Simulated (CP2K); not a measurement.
# AM1 run of SiH3OF (SMILES O[SiH2]F)

Aim: the vertical singlet–triplet gap of SiH3OF at AM1, from 2 runs. 

The calculation is run with CP2K 2026.2.

3 further runs of the same task are left out: 3 set aside as unsound or not needed.

## 1. The system as given

SiH3OF has 6 atoms, charge 0, and is taken as a singlet. As SMILES, `O[SiH2]F`. The shape is that of a PBE0-D4/def2-TZVP optimisation. This is one conformer, not always the lowest.

Bond lengths: O1–Si2 1.630 Å, Si2–F3 1.596 Å, O1–H4 0.958 Å, Si2–H5 1.474 Å, Si2–H6 1.482 Å. Angles: O1–Si2–F3 111.0°, O1–Si2–H5 106.4°, O1–Si2–H6 111.7°, F3–Si2–H5 108.2°, F3–Si2–H6 106.0°, Si2–O1–H4 119.1°, H5–Si2–H6 113.7°.

## 2. A single-point energy at AM1

Input file job.inp:

```
&FORCE_EVAL
 METHOD QUICKSTEP
 &DFT
  CHARGE 0
  MULTIPLICITY 1
  ! Quickstep
  &QS
   METHOD AM1
   EPS_DEFAULT 1.0E-10
   &SE
    &COULOMB
     CUTOFF [angstrom] 50
     RC_RANGE [angstrom] 0
    &END
    &EXCHANGE
     CUTOFF [angstrom] 50
     RC_RANGE [angstrom] 0
    &END
   &END
  &END
  ! no periodic images
  &POISSON
   PERIODIC NONE
   POISSON_SOLVER ANALYTIC
  &END
  &SCF
   SCF_GUESS ATOMIC
   EPS_SCF 1.0E-07
   MAX_SCF 80
   ADDED_MOS 2
   &DIAGONALIZATION
    ALGORITHM STANDARD
   &END
   &MIXING
    METHOD DIRECT_P_MIXING
    ALPHA 0.4
   &END
  &END
  ! extra output
  &PRINT
   &MOMENTS
    PERIODIC F
    REFERENCE COM
    MAX_MOMENT 1
   &END
   &MO ON
    ENERGIES T
    OCCUPATION_NUMBERS T
    NDIGITS 6
    &EACH
     QS_SCF 0
    &END
    ADD_LAST NUMERIC
   &END
   &HIRSHFELD OFF
   &END
  &END
 &END
 &SUBSYS
  ! box in angstrom
  &CELL
   ABC [angstrom] 13.3 12.3 12.3
   PERIODIC NONE
  &END
  &COORD
   UNIT bohr
   O     -1.6128812    -0.3953307    -1.7462959
   Si     0.7148834    -0.0175745     0.2341371
   F      0.3416625    -1.7438393     2.6792537
   H     -3.2393685     0.2838369    -1.3333908
   H      3.0152470    -0.8664394    -1.0881043
   H      0.8600144     2.6184045     1.1670949
  &END
  &TOPOLOGY
   &CENTER_COORDINATES
   &END
  &END
 &END
&END

&GLOBAL
 PROJECT job
 RUN_TYPE ENERGY
 PRINT_LEVEL MEDIUM
&END
```

Launch:

```sh
$ OMP_NUM_THREADS=1 cp2k.psmp job.inp > job.out
```

Log:

```text
CP2K| version string:                                       CP2K version 2026.2
[...]
 GLOBAL| Method name                                                        CP2K
[...]
 GLOBAL| Run type                                                         ENERGY
[...]
                             - Atoms:                                          6
[...]
                             - Spherical basis functions:                     15
[...]
 Number of electrons:                                                         20
[...]
     1 P_Mix/Diag. 0.40E+00    0.0     0.75110486       -30.7887104216 -3.08E+01
[...]
    18 DIIS/Diag.  0.63E-07    0.0     0.00000007       -34.2910161028 -2.84E-14
  *** SCF run converged in    18 steps ***
  Core-core repulsion energy [eV]:                            941.31903696048676
  Core Hamiltonian energy [eV]:                             -1568.70808932179079
  Two-electron integral energy [eV]:                         -611.43389928481599
  Electronic energy [eV]:                                   -1874.42503896419885
  Total energy [eV]:                                         -933.10600200371198
  Atomic reference energy [eV]:                               926.46130037027353
  Heat of formation [kcal/mol]:                              -153.23047198702582
[...]
 SE_DIPOLE| Moment [Debye]          0.47414630      -1.36919722       0.07389034
 SE_DIPOLE| Derivative [a.u.]       0.00000000       0.00000000       0.00000000
 ENERGY| Total FORCE_EVAL ( QS ) energy [hartree]            -34.291016102765752
[...]
```

It took 1.7 s on 1 thread of Intel Xeon at 2.50GHz (Skylake/Cascade Lake), shared host; peak memory 0.18 GiB.

## 3. The triplet at the same level

Input file molecule.inp:

```
&GLOBAL
 PROJECT_NAME molecule
 RUN_TYPE ENERGY
 PRINT_LEVEL MEDIUM
&END GLOBAL
&FORCE_EVAL
 METHOD Quickstep
 &DFT
  CHARGE 0
  MULTIPLICITY 3
  UNRESTRICTED_KOHN_SHAM T
  &QS
   METHOD AM1
   EPS_DEFAULT 1.0E-10
   &SE
    &COULOMB
     CUTOFF [angstrom] 50
     RC_RANGE [angstrom] 0
    &END COULOMB
    &EXCHANGE
     CUTOFF [angstrom] 50
     RC_RANGE [angstrom] 0
    &END EXCHANGE
   &END SE
  &END QS
  &POISSON
   PERIODIC NONE
   POISSON_SOLVER ANALYTIC
  &END POISSON
  &SCF
   SCF_GUESS ATOMIC
   EPS_SCF 1.0E-07
   MAX_SCF 80
   ADDED_MOS 2
   &DIAGONALIZATION
    ALGORITHM STANDARD
   &END DIAGONALIZATION
   &MIXING
    METHOD DIRECT_P_MIXING
    ALPHA 0.4
   &END MIXING
  &END SCF
  &PRINT
   &MOMENTS
    PERIODIC F
    REFERENCE COM
    MAX_MOMENT 1
   &END MOMENTS
   &MO ON
    ENERGIES T
    OCCUPATION_NUMBERS T
    NDIGITS 6
    &EACH
     QS_SCF 0
    &END EACH
    ADD_LAST NUMERIC
   &END MO
   &HIRSHFELD OFF
   &END HIRSHFELD
  &END PRINT
 &END DFT
 &SUBSYS
  &CELL
   ABC [angstrom] 13.3 12.3 12.3
   PERIODIC NONE
  &END CELL
  &COORD
   UNIT bohr
   O     -1.6128812    -0.3953307    -1.7462959
   Si     0.7148834    -0.0175745     0.2341371
   F      0.3416625    -1.7438393     2.6792537
   H     -3.2393685     0.2838369    -1.3333908
   H      3.0152470    -0.8664394    -1.0881043
   H      0.8600144     2.6184045     1.1670949
  &END COORD
  &TOPOLOGY
   &CENTER_COORDINATES
   &END CENTER_COORDINATES
  &END TOPOLOGY
 &END SUBSYS
&END FORCE_EVAL
```

Launch:

```sh
$ OMP_NUM_THREADS=1 cp2k.psmp -i molecule.inp > molecule.out 2>&1
```

Log:

```text
CP2K| version string:                                       CP2K version 2026.2
[...]
 GLOBAL| Method name                                                        CP2K
[...]
 GLOBAL| Run type                                                         ENERGY
[...]
                             - Atoms:                                          6
[...]
                             - Spherical basis functions:                     15
[...]
 Number of electrons:                                                         11
[...]
     1 P_Mix/Diag. 0.40E+00    0.0     0.37716195       -30.7887104216 -3.08E+01
[...]
    61 DIIS/Diag.  0.82E-07    0.0     0.00000009       -34.1194432550 -1.07E-13
  *** SCF run converged in    61 steps ***
  Core-core repulsion energy [eV]:                            941.31903696048676
  Core Hamiltonian energy [eV]:                             -1537.07511621450408
  Two-electron integral energy [eV]:                         -665.36237626071681
  Electronic energy [eV]:                                   -1869.75630434486220
  Total energy [eV]:                                         -928.43726738437567
  Atomic reference energy [eV]:                               926.46130037027353
  Heat of formation [kcal/mol]:                               -45.56688545321165
[...]
 SE_DIPOLE| Moment [Debye]          1.78777908      -1.43706548       1.35474260
 SE_DIPOLE| Derivative [a.u.]       0.00000000       0.00000000       0.00000000
 ENERGY| Total FORCE_EVAL ( QS ) energy [hartree]            -34.119443255021316
[...]
```

It took 2.1 s on 1 thread of Intel Xeon at 2.50GHz (Skylake/Cascade Lake), shared host; peak memory 0.18 GiB.

## 4. Summary of results

Level: AM1.

| quantity | value |
| --- | --- |
| singlet: total energy | -34.29102 Eh |
| singlet: dipole moment | 1.45 D |
| singlet: HOMO energy | -11.32 eV |
| singlet: LUMO energy | 1.34 eV |
| singlet: HOMO–LUMO gap | 12.66 eV |
| singlet: heat of formation | -153.2 kcal/mol |
| triplet: total energy | -34.11944 Eh |
| triplet: dipole moment | 2.66 D |
| triplet: HOMO energy (highest over α and β) | -7.43 eV |
| triplet: LUMO energy (lowest over α and β) | -2.98 eV |
| triplet: heat of formation | -45.6 kcal/mol |
| vertical energy of the triplet above the singlet | 4.669 eV |

**Reading.** At this shape the triplet lies 4.67 eV (450 kJ/mol) above the singlet.
